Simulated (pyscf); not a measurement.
## 1,4-addition to a conjugated diene: H₂ (SMILES [H][H]) + H₂C=CH–CH=CH₂ (SMILES C=CC=C) -> H₃C–CH=CH–CH₃ (SMILES CC=CC)

Gas phase, singlet surface, charge 0. The separated species are s-trans butadiene and trans-2-butene. Bonds broken: H1–H2. Bonds formed: H1–C3, H2–C6. Single points on ωB97X-D3(BJ)/def2-SVP structures (PySCF, gas phase).

Transition state (Å):

```xyz
12

H      0.4610    -0.1580     0.1595
H      0.2813     0.4102     1.0334
C     -0.4965    -0.7432    -0.8569
C     -1.4378     0.2619    -0.5928
C     -1.7838     0.3085     0.7637
C     -0.9471     1.1707     1.4865
H     -0.6037    -1.7169    -0.3581
H      0.0441    -0.7758    -1.8102
H     -1.2918     1.2170    -1.1159
H     -2.0520    -0.6368     1.2552
H     -0.9334     1.1586     2.5827
H     -0.6542     2.1296     1.0358
```

One imaginary mode, 1741i cm⁻¹; descent along it reached the two sides named.

```tsv
bond	change	reactant side (Å)	saddle	product side
H1–H2	breaks	0.760	1.058	5.0
H1–C3	forms	3.6	1.514	1.103
H2–C6	forms	3.5	1.514	1.103
```

Electronic energies relative to the separated reactants (kcal/mol):

```
level                   barrier  reaction energy  reverse barrier
----------------------  -------  ---------------  ---------------
ωB97X-D3(BJ)/def2-TZVP     55.0            -39.3             94.3
PBE/def2-TZVP              45.9            -35.9             81.9
r²SCAN/def2-TZVP           48.7            -36.6             85.4
B3LYP-D3(BJ)/def2-TZVP     53.6            -34.4             88.0
PBE0-D3(BJ)/def2-TZVP      48.7            -40.1             88.8
M06-2X/def2-TZVP           56.3            -36.8             93.1
ωB97M-D3(BJ)/def2-TZVP     54.2            -37.6             91.8
HF/def2-TZVP               81.4            -35.7            117.1
```

With ωB97M-D3(BJ)/def2-TZVP energies and thermal terms (ideal gas, 1 atm, RRHO with modes under 100 cm⁻¹ raised to 100, one conformer, R ln 2 for chiral ones without a mode under 150 cm⁻¹), in kcal/mol:

| T (K) | ΔH‡ | ΔG‡ | ΔH | ΔG |
|---|---|---|---|---|
| 298 | 54.9 | 64.3 | -31.2 | -23.0 |
| 600 | 53.6 | 74.5 | -32.2 | -14.2 |
| 900 | 53.2 | 85.1 | -32.6 | -5.1 |
| 1200 | 53.4 | 95.7 | -32.4 | +4.0 |

At this saddle the diene is strongly twisted about its central bond, and descent from it leads to trans-2-butene. The addition to one face of s-cis butadiene, which gives cis-2-butene, has a different saddle, so these barriers are not those of that path. Another saddle between the same sides may also lie lower.
